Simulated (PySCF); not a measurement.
Ranking problems on computed properties.

Species are written as SMILES; each is one conformer at its optimised geometry, gas phase, non-relativistic unless stated. Electronic properties by PySCF.

The conformers computed, where there is a choice (atom-mapped SMILES and torsion angles):
- `[F:1]/[CH:2]=[C:3](\[F:4])[C@@H:5]([SiH3:6])[O:7][CH:8]([F:9])[F:10]`: C2–C3–C5–Si6 -92°, C3–C5–O7–C8 76°, C5–O7–C8–F9 150°
- `[CH3:1][C@H:2]([CH2:3][SiH3:4])[CH2:5][C:6]([F:7])([F:8])[F:9]`: C1–C2–C3–Si4 63°, C1–C2–C5–C6 -64°, C2–C5–C6–F7 78°
- `[CH3:1][CH:2]([CH3:3])[C@H:4]([CH3:5])[CH2:6][CH2:7][SiH3:8]`: C1–C2–C4–C5 53°, C2–C4–C6–C7 -164°, C4–C6–C7–Si8 179°
- `[CH3:1][CH2:2][C:3]([F:4])([F:5])[F:6]`: C1–C2–C3–F4 -60°
- `[CH3:1][O:2][c:3]1[cH:4][cH:5][c:6]([O:7][CH3:8])[cH:9][cH:10]1`: C1–O2–C3–C4 180°, C5–C6–O7–C8 0°
- `[CH3:1][O:2][c:3]1[cH:4][cH:5][cH:6][cH:7][c:8]1[CH2:9][OH:10]`: C1–O2–C3–C4 4°, C7–C8–C9–O10 122°, H–O10–C9–C8 57°
- `[CH3:1][CH2:2][N:3]([CH3:4])[SiH:5][SiH3:6]`: C1–C2–N3–C4 80°, C2–N3–Si5–Si6 107°
- `[CH2:1]=[C:2]([F:3])[Si@@H:4]1[CH2:5][C@@H:6]1[N:7]([CH3:8])[SiH3:9]`: C1–C2–Si4–C5 26°, C5–C6–N7–C8 -152°

The conformers of `C=C1CCCC[Si@@H]1Cl` aren't listed.

**Question.** Rank by HOMO energy, highest first (PBE0/pcSseg-1 at GFN2-xTB geometries).
A. `C[C@H](C[SiH3])CC(F)(F)F`
B. `F/C=C(\F)[C@@H]([SiH3])OC(F)F`
C. `C1C[Si@H](Cl)C(=C)CC1`
D. `CCC(F)(F)F`
E. `CC(C)[C@H](C)CC[SiH3]`

**Answer.** B (-7.36 eV), C (-7.51 eV), E (-8.11 eV), A (-8.83 eV), D (-10.34 eV).

**Question.** Rank by smallest rotational constant, lowest first (GFN2-xTB).
A. `C(c1c(OC)cccc1)O`
B. `CCN(C)[SiH][SiH3]` [radical]
C. `C([C@@H](C)CC(F)(F)F)[SiH3]`
D. `COC1=CC=C(OC)C=C1`
E. `CCC(F)(F)F`

**Answer.** C (0.538 GHz), D (0.607 GHz), A (0.792 GHz), B (1.173 GHz), E (2.744 GHz).

**Question.** By how much do the two ends of that ranking differ?

**Answer.** By 2.206 GHz, between `CCC(F)(F)F` and `C[C@H](C[SiH3])CC(F)(F)F`.

**Question.** Rank by HOMO–LUMO gap, lowest first (PBE0/pcSseg-1 at GFN2-xTB geometries).
A. `COC1=CC=CC=C1CO`
B. `C=C1CCCC[Si@@H]1Cl`
C. `C[C@H](C[SiH3])CC(F)(F)F`
D. `CC(C)[C@H](C)CC[SiH3]`
E. `F/C=C(\F)[C@@H]([SiH3])OC(F)F`
F. `C1[C@H](N(C)[SiH3])[Si@@H]1C(F)=C`

**Answer.** F (5.17 eV), A (6.37 eV), E (7.12 eV), B (7.23 eV), D (9.05 eV), C (9.52 eV).

**Question.** Rank by dipole moment, highest first (PBE0/pcSseg-1 at GFN2-xTB geometries).
A. `c1c(OC)ccc(c1)OC`
B. `CCC(F)(F)F`
C. `C[C@H](C[SiH3])CC(F)(F)F`
D. `COc1ccccc1CO`
E. `C=C(F)[Si@@H]1C[C@@H]1N(C)[SiH3]`
F. `C([C@H](C(C)C)C)C[SiH3]`

**Answer.** D (3.16 D), B (2.42 D), C (2.13 D), E (1.34 D), F (0.70 D), A (0.00 D).

**Question.** Give the two extremes of that set in atomic units.

**Answer.** `COc1ccc(OC)cc1`: 0.00 au; `COc1ccccc1CO`: 1.24 au.

Cost: 9 timed runs behind this (inputs of 11 to 26 atoms) took 9.6 s to 2.2 min of wall time each (median 52 s), on one thread of various AMD EPYC and Arm Neoverse processors (where recorded). Some hosts were shared with other jobs, which can slow a run.
